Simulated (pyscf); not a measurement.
Four-centre exchange: H₂N–SiH₂–F (SMILES N[SiH2]F) + SiH₄ (SMILES [SiH4]) → H₂N–SiH₂–F (SMILES N[SiH2]F) + SiH₄ (SMILES [SiH4])

Gas phase, singlet surface, charge 0. Bonds broken: Si2–H6, Si8–H9. Bonds formed: Si2–H9, H6–Si8. Optimised with ωB97X-D3(BJ)/def2-SVP in PySCF.

Transition state (Å):

```xyz
12

N     -1.3042    -1.3513    -0.8878
Si    -0.0331    -0.6417     0.0047
F      0.5742    -2.0388     0.6467
H     -1.9717    -0.8355    -1.4457
H     -1.3782    -2.3587    -0.9727
H     -0.3130    -0.1931     1.5513
H      1.2265     0.0175    -0.4133
Si    -1.2332     1.1754     1.3669
H     -0.7646     0.8145    -0.2665
H     -1.5115     0.9995     2.8408
H     -2.6090     1.3127     0.7994
H     -0.3098     2.3397     1.2774
```

One imaginary mode, 333i cm⁻¹; descent along it reached the two sides named.

```json
[
 {"bond": "Si2–H6", "change": "breaks", "reactant side (Å)": "1.484", "saddle": "1.634", "product side": "3.1"},
 {"bond": "Si8–H9", "change": "breaks", "reactant side (Å)": "1.488", "saddle": "1.737", "product side": "3.1"},
 {"bond": "Si2–H9", "change": "forms", "reactant side (Å)": "3.5", "saddle": "1.652", "product side": "1.484"},
 {"bond": "H6–Si8", "change": "forms", "reactant side (Å)": "3.2", "saddle": "1.659", "product side": "1.489"}
]
```

Electronic energies relative to the separated reactants (kJ/mol):

```json
[
 {"level": "ωB97X-D3(BJ)/def2-TZVP", "barrier": "152.4", "reaction energy": "0.0", "reverse barrier": "152.4"},
 {"level": "PBE/def2-TZVP", "barrier": "147.9", "reaction energy": "0.0", "reverse barrier": "147.9"},
 {"level": "r²SCAN/def2-TZVP", "barrier": "149.4", "reaction energy": "0.0", "reverse barrier": "149.4"},
 {"level": "B3LYP-D3(BJ)/def2-TZVP", "barrier": "167.8", "reaction energy": "0.0", "reverse barrier": "167.8"},
 {"level": "PBE0-D3(BJ)/def2-TZVP", "barrier": "145.6", "reaction energy": "0.0", "reverse barrier": "145.6"},
 {"level": "M06-2X/def2-TZVP", "barrier": "166.8", "reaction energy": "0.0", "reverse barrier": "166.8"},
 {"level": "ωB97M-D3(BJ)/def2-TZVP", "barrier": "164.9", "reaction energy": "0.0", "reverse barrier": "164.9"},
 {"level": "HF/def2-TZVP", "barrier": "240.0", "reaction energy": "0.0", "reverse barrier": "240.0"}
]
```

With ωB97M-D3(BJ)/def2-TZVP energies and thermal terms (ideal gas, 1 atm, RRHO with modes under 100 cm⁻¹ raised to 100, one conformer, R ln 2 for chiral ones without a mode under 150 cm⁻¹), in kJ/mol:

```tsv
T (K)	ΔH‡	ΔG‡	ΔH	ΔG
298	170.7	216.1	0.0	0.0
600	170.7	262.3	0.0	0.0
900	172.2	307.9	0.0	0.0
1200	174.4	352.8	0.0	0.0
```

At the saddle there is also a short Si–Si contact that neither side keeps. The same reactants have a lower exit, to H₂N–SiH₃ + F–SiH₃ (barrier +110.3 kJ/mol at ωB97M-D3(BJ)/def2-TZVP, against +164.9 kJ/mol here). One saddle was located; it need not be the lowest between these sides.
